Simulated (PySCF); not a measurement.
Gas-phase reaction: 4 CH₂CF₂ + 4 F₂ → 4 CF₄ + C₄H₈ (1-butene)

Method: PySCF energies plus ideal-gas RRHO corrections (1 bar). S°(298 K) at PBE0/def2-TZVP differs from the NASA 1993 table for C₄H₈ (1-butene) (-15 J/mol/K); whether the harmonic model or the table's entry is off was not settled. † marks an energy on the PBE0/def2-TZVP geometry and frequencies; other levels use their own. CCSD(T) freezes the core. 6-31G* has spherical d functions here. All species are closed-shell singlets. B3LYP is the form with VWN-RPA correlation. CCSD(T) isn't extrapolated to the basis-set limit. The harmonic model lacks anharmonicity and excited electronic states, which grow with temperature; levels with a mode under 35 cm⁻¹ are left out. Internal rotation in C₄H₈ (1-butene) is treated as a harmonic vibration of one conformer, which makes the entropy rough.

```tsv
level	ΔE electronic, kJ	ΔH°(298 K), kJ	ΔS°(298 K), J/K	ΔG°(2000 K), kJ
B3LYP/6-31G*	-2372	-2335	-528	-1284
B3LYP/def2-TZVP†	-2279	-2243	-528	-1194
CCSD(T)/def2-SVP†	-2466	-2430	-528	-1380
M06-2X/def2-TZVP†	-2469	-2433	-528	-1384
PBE/def2-SVP	-2366	-2330	-529	-1277
PBE/def2-TZVP†	-2229	-2193	-528	-1144
PBE0/def2-SVP†	-2526	-2490	-528	-1441
LDA/def2-TZVP†	-2486	-2451	-528	-1401
ωB97M-V/def2-TZVP†	-2395	-2359	-528	-1310
ωB97X-V/def2-TZVP†	-2406	-2370	-528	-1321
```
ΔH° is lowest at PBE0/def2-SVP† and highest at PBE/def2-TZVP†. No reference value is set beside these.
